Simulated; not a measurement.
Two isomers of C3H4FN: A = `CC(F)=C=N`, B = `NC=C=CF`.

Calculated with an electronic-structure code (gas phase, PBE0-D4/def2-TZVP geometries, no zero-point term in ΔE). CCSD(T)/CBS is the MP2 limit (def2-TZVPP, def2-QZVPP) plus CCSD(T) − MP2 in def2-TZVPP, frozen cores. Functionals use def2-TZVPP. One conformer a species, not always the lowest.

Q: Which is lower in electronic energy at CCSD(T)/CBS, and by how much? (Estimate.)

A: The calculation gave: A, by 19.0 kJ/mol.

Q: Give E(B) − E(A) in kJ/mol with ωB97M-V, MP2/def2-TZVPP, CCSD(T)/def2-SVP, LDA (SPW92), CCSD(T)/def2-TZVPP, PBE0-D4, PBE-D4. (Estimate.)

A: Computed: ωB97M-V 20.1, MP2/def2-TZVPP 21.9, CCSD(T)/def2-SVP 29.8, LDA (SPW92) 7.7, CCSD(T)/def2-TZVPP 23.3, PBE0-D4 17.0, PBE-D4 15.9. None reverses the order clearly.

Q: Does the order hold for the free energy at 298.15 K (harmonic terms from PBE0-D4)? (An estimate is asked.)

A: Computed: Yes: G(B) − G(A) = +21.3 kJ/mol, for one conformer each.

Largest T1 diagnostic: 0.013.

Leaving LDA and LC-ωPBE aside and taking each functional with its dispersion term where it has one, the values, not all of them listed here, spread over 7.5 kJ/mol, from PBE-D4 to B97M-V. LDA lies −7.8 kJ/mol from PBE without D4. At CCSD(T), def2-SVP lies +10.8 kJ/mol from the extrapolated value and def2-TZVPP +4.4 kJ/mol.

Wall times of runs on species here (9 atoms): LC-wPBE/def2-TZVPP single point (2 runs), 2.7 to 2.8 s each; CCSD(T)/def2-SVP single point (2 runs), 5.5 s each; MP2/def2-QZVPP single point (2 runs), 23 to 24 s each; PBE0-D4/def2-TZVP vibrational analysis (2 runs), 2.3 min each. They ran on 2 threads of Arm Neoverse V1 or Arm Neoverse V2. The hosts were shared with other jobs. The program was a development build.
